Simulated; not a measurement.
Relaxations of different proposals for one formula. SiH3. Multiplicity 2 throughout.

The numbers are results of frozen-core CCSD(T)/def2-TZVP, unrestricted as run, not measurements.

```
                               start                                                                                first stationary point                                final structure  point group  ΔE (kcal/mol)
-  ---------------------------------  ----------------------------------------------------------------------------------------------------  ---------------------------------------------  -----------  -------------
A                           T-shaped  first-order saddle (D3h; trigonal planar; against the end: sorted bond angles differing by up to 9°)  same bonds, pyramidal, angles summing to 334°          C3v            0.0
B                    trigonal planar  first-order saddle (D3h; trigonal planar; against the end: sorted bond angles differing by up to 9°)  same bonds, pyramidal, angles summing to 334°          C3v            0.0
C  pyramidal, angles summing to 284°                                                                                               minimum  same bonds, pyramidal, angles summing to 334°          C3v            0.0
```

A symmetric start tends to keep its symmetry and may stop on a saddle point; such points were followed down their imaginary modes. ΔE is the electronic energy of the final structure above the lowest one found. Bonds are judged by distance (1.2 times the sum of covalent radii, 1.32 for bridging hydrogen, 1.5 where pieces are held stiffly; atoms across a flat four-ring of two O, N, S or halogen bridges, and doubly bridged s-block atoms, are not joined). A few starts can't show that the lowest structure is among them.
